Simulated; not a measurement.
**Structure relaxation of Ti3Co**

Computed with DFT PBE, scalar-relativistic, plane waves, PAW. Cutoff 420 eV, Γ-centred k mesh, Gaussian smearing, no spin polarisation in the final step.

A relaxed cell is given with its space group left out.

```
Ti Co
1.0
     5.55247    0.00000    0.00000
    -2.77623    4.80858    0.00000
     0.00000    0.00000    4.52099
Ti Co
6 2
Direct
  0.82538 0.65077 0.25000
  0.17462 0.82538 0.75000
  0.34923 0.17462 0.25000
  0.17462 0.34923 0.75000
  0.82538 0.17462 0.25000
  0.65077 0.82538 0.75000
  0.33333 0.66667 0.25000
  0.66667 0.33333 0.75000
```

Formation energies are uncorrected and refer to the elements' standard structures at the same level.

Task: What space group does it have?

Result: P6_3/mmc (No. 194). Conventional cell: a = 5.552 Å, c = 4.521 Å. Ti has 2 Ti at 2.64 Å, 4 Co at 2.73–2.78 Å and 6 Ti at 2.82–2.91 Å; around Co lie 12 Ti at 2.73–2.78 Å.

Task: How far does it lie from the elements in energy?

Result: -0.03 eV/atom.

Task: Is it a metal?

Result: Yes, bands cross the Fermi level on the 9×9×8 mesh.

The final run used a 9×9×8 mesh on its 8-atom cell and 0.10 eV smearing. The k mesh leaves about 4 meV/atom of noise in metals. The cell came from a trial start, so Ti3Co may not exist in this structure.

Run times: 5 timed runs behind this (inputs of 2 to 8 atoms) took 5.6 to 69 s of wall time each (median 48 s), on 1 to 4 threads (processor not recorded). Among them: PBE single point, 48 s on one thread; PBE cell relaxation (2 runs), 55 to 69 s each on one thread. The times give a sense of scale, and aren't a controlled comparison. The program was a development build.
